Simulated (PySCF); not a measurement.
Isomers of C5H11P. Method: PBE0-D3(BJ)/def2-SVP geometry optimisation, gas phase (PySCF 2.14.0). One conformer each; no zero-point energy, no entropy. No frequencies were run at this level. Point groups hold within 0.08 Å.

Question: Rank from lowest to highest electronic energy at this level (kcal/mol).
A. `[CH2:1]=[CH:2][CH2:3][PH:4][CH2:5][CH3:6]` with C1–C2–C3–P4 -112°, C2–C3–P4–C5 171°, C3–P4–C5–C6 -169°
B. `[CH3:1][CH2:2][PH:3][CH:4]1[CH2:5][CH2:6]1` with C1–C2–P3–C4 168°, C2–P3–C4–C5 -64°
C. `[CH3:1][CH2:2][CH2:3][P:4]1[CH2:5][CH2:6]1` with C1–C2–C3–P4 -67°, C2–C3–P4–C5 151°

Answer: C (0.0), A (7.5), B (8.2).

Neighbours under 2.5 kcal/mol apart (C=CCPCC and CCPC1CC1) can change places with a better method, another conformer or zero-point energy.

| SMILES | E (Eh) | E rel (kcal/mol) | dipole (D) | point group | A, B, C (MHz) |
| --- | --- | --- | --- | --- | --- |
| CCCP1CC1 | -537.87927 | 0.0 | 1.26 | C1 | 5479, 1748, 1572 |
| C=CCPCC | -537.86731 | 7.5 | 1.31 | C1 | 9574, 1092, 1076 |
| CCPC1CC1 | -537.86621 | 8.2 | 1.35 | C1 | 6960, 1454, 1320 |

Q: How do the relative energies change in single points at PBE0/pcSseg-1 (no added dispersion term) on the same geometries?

A: 
```
  SMILES  PBE0-D3(BJ)/def2-SVP (kcal/mol)  PBE0/pcSseg-1 (kcal/mol)  shift
CCCP1CC1                              0.0                       0.0    0.0
 C=CCPCC                              7.5                       5.9   -1.6
CCPC1CC1                              8.2                       8.1   -0.1
```

Each column counts from its own lowest isomer. The order is unchanged; the largest shift is 1.6 kcal/mol.

Q: As an exercise, what shares would exp(−E/RT) give at 2000 K from these electronic energies alone (no entropy, no degeneracies)?

A: RT = 3.974 kcal/mol: CCCP1CC1 78.2 %, C=CCPCC 11.8 %, CCPC1CC1 10.0 %.

Wall-clock times with 17 atoms in the input: PBE0/pcSseg-1 NMR shielding (3 runs), 13 to 24 s each; PBE0-D3(BJ)/def2-SVP geometry optimisation (3 runs), 24 to 58 s each. They ran on one thread of various AMD EPYC, Arm Neoverse and Intel Xeon processors. The times give a sense of scale, and aren't a controlled comparison. The hosts were shared with other jobs.
